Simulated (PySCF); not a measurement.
## How close is B3LYP for 1,5-naphthyridine radical anion?

What was measured: a(1H H13/H16) -5.77 G [1]; a(14N N3/N8) 3.37 G [1]. Sources and the comparison follow the method.

1,5-naphthyridine radical anion, C8H6N2 (charge -1 and doublet state).
Structure used (PBE0-D3(BJ)/def2-SVP), in Å, numbered top down from 1:
```
atom  x, y, z in Å
C1     2.4719    0.0208   -0.3572
C2     2.1298    1.1254    0.4100
N3     0.8796    1.4276    0.7914
C4    -0.1175    0.5950    0.4008
C5    -1.4555    0.8591    0.7720
C6    -2.4735   -0.0187    0.3543
C7    -2.1317   -1.1232   -0.4131
N8    -0.8815   -1.4253   -0.7946
C9     0.1154   -0.5926   -0.4037
C10    1.4534   -0.8567   -0.7744
H11    3.5176   -0.1581   -0.6287
H12    2.9159    1.8196    0.7435
H13   -1.6547    1.7467    1.3779
H14   -3.5192    0.1600    0.6259
H15   -2.9179   -1.8172   -0.7468
H16    1.6526   -1.7445   -1.3801
```

The species is 1,5-naphthyridine radical anion, `c1cnc2cccnc2c1` [SMILES of the parent framework; charge -1 and doublet state].

Theory: UKS B3LYP, IGLO-III on C N, pcH-1 on H, non-relativistic, mean-field spin-orbit, GIAO in PySCF. Whether the extra electron is bound in the gas phase wasn't checked; a finite basis holds it in any case. The geometry's basis has no diffuse functions, a weakness for an anion. No stability test was run, so a lower SCF solution isn't excluded. No frequencies were computed at this geometry's level, so the symmetric structure isn't shown to be a minimum.

| nucleus | computed a_iso (MHz) | published | in MHz | difference of magnitudes (MHz) | source |
| --- | --- | --- | --- | --- | --- |
| 1H H13/H16 | -18.7 | -5.77 G | -16.2 | +2.5 | [1] |
| 14N N3/N8 | 8.3 | 3.37 G | 9.4 | -1.1 | [1] |

Values published in field units are turned into MHz with the computed g_iso.

Sources: [1] measured, solution or matrix (EPR); Pople, Beveridge, Approximate Molecular Orbital Theory, McGraw-Hill 1970 (compilation of measured values).

In relative terms the largest miss is 1H H13/H16, by 16 %. The measured numbers hold vibrational averaging and, outside the gas phase, effects of the matrix or solvent; the computed ones belong to one rigid, isolated geometry and carry the errors of functional and basis. An EPR spectrum gives magnitudes, so published signs often rest on theory.

The Mulliken spin populations are largest on C5 (+0.30), C10 (+0.30), N8 (+0.19) and N3 (+0.19). Four atoms exceed +0.15.

⟨S²⟩ = 0.7608 against the exact 0.7500, so spin contamination is small.

Timing: the PySCF run behind this (16 atoms in its input) took 2.5 min of wall time on one thread (processor not recorded).
